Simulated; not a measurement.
Program: an electronic-structure code.

The input (input.yaml):

```yaml
crystal:
  periodic: [false, false, false]
  atoms:
    - { symbol: F, position_ang: [1.110377, 0.188954, -0.282155] }
    - { symbol: Si, position_ang: [-0.330832, -0.40114, -0.164657] }
    - { symbol: H, position_ang: [-1.475331, 0.423773, -0.492811] }
    - { symbol: H, position_ang: [-0.486376, -0.90311, 1.150491] }
magnetization:
  spin_polarized: true
  initial_magnetization: 1
basis:
  gaussian: { orbitals: def2-mTZVP }
hamiltonian:
  xc: cam_b3lyp
  dispersion: d4
md:
  timestep: 50.0
  n_steps: 25
  ensemble: nve_milne
  temperature: 200.0
  initial_velocities: maxwell_boltzmann
  seed: 109826
```

Command:

```bash
$ dft run input.yaml --threads 1 --pin off --max-ram 2048MiB --backend cpu --events-out ev --progress --plain --runs-dir out
```

Problem. Is this a sound run?

Solution. The time step is many times too long. The program accepted the input, but its numbers aren't properties of this system. The run was cut off at its time limit.

```
md step     0: t =     0.00 fs  T =   200.0 K  F+E_penalty+E_count = -10627.45724646 eV  E_kin = 0.051704 eV  conserved = -10627.40554246 eV  (25 SCF iters)
md step     3: t =   150.00 fs  T = 12863364.1 K  F+E_penalty+E_count = -10615.65977400 eV  E_kin = 3325.436872 eV  conserved = -7255.32516760 eV  (719 SCF iters)
md step     4: t =   200.00 fs  T = 843603.4 K  F+E_penalty+E_count = -10615.65977400 eV  E_kin = 218.088361 eV  conserved = -10362.67367908 eV  (184 SCF iters)
md step     5: t =   250.00 fs  T = 11108628.6 K  F+E_penalty+E_count = -10615.65977400 eV  E_kin = 2871.802649 eV  conserved = -7708.95939089 eV  (192 SCF iters)
md step     6: t =   300.00 fs  T = 8444223.2 K  F+E_penalty+E_count = -10615.65977400 eV  E_kin = 2183.000561 eV  conserved = -8397.76147867 eV  (183 SCF iters)
md step     7: t =   350.00 fs  T = 1063140.6 K  F+E_penalty+E_count = -10615.65977400 eV  E_kin = 274.843096 eV  conserved = -10305.91894356 eV  (171 SCF iters)
md step     8: t =   400.00 fs  T = 11108627.8 K  F+E_penalty+E_count = -10615.65977400 eV  E_kin = 2871.802438 eV  conserved = -7708.95960158 eV  (193 SCF iters)
md step     9: t =   450.00 fs  T = 8444222.7 K  F+E_penalty+E_count = -10615.65977400 eV  E_kin = 2183.000432 eV  conserved = -8397.76160785 eV  (173 SCF iters)
[... lines left out ...]
md step    13: t =   650.00 fs  T = 1063139.5 K  F+E_penalty+E_count = -10615.65977400 eV  E_kin = 274.842820 eV  conserved = -10305.91921981 eV  (177 SCF iters)
md step    14: t =   700.00 fs  T = 11108627.4 K  F+E_penalty+E_count = -10615.65977400 eV  E_kin = 2871.802324 eV  conserved = -7708.95971559 eV  (171 SCF iters)
md step    15: t =   750.00 fs  T = 8444222.5 K  F+E_penalty+E_count = -10615.65977400 eV  E_kin = 2183.000377 eV  conserved = -8397.76166230 eV  (175 SCF iters)
md step    16: t =   800.00 fs  T = 1063139.3 K  F+E_penalty+E_count = -10615.65977400 eV  E_kin = 274.842777 eV  conserved = -10305.91926238 eV  (244 SCF iters)
Error: SIGTERM received: run cancelled behind 431 evaluations of the mean field
```

Timing: the CAM-B3LYP-D4/def2-mTZVP dynamics run behind this (4 atoms in its input) was stopped at its time limit after 90 s of wall time on one thread of Intel Xeon 6975P-C (Granite Rapids), with a peak memory of 0.14 GiB. The host was shared, so the time is rough. The program was a development build.
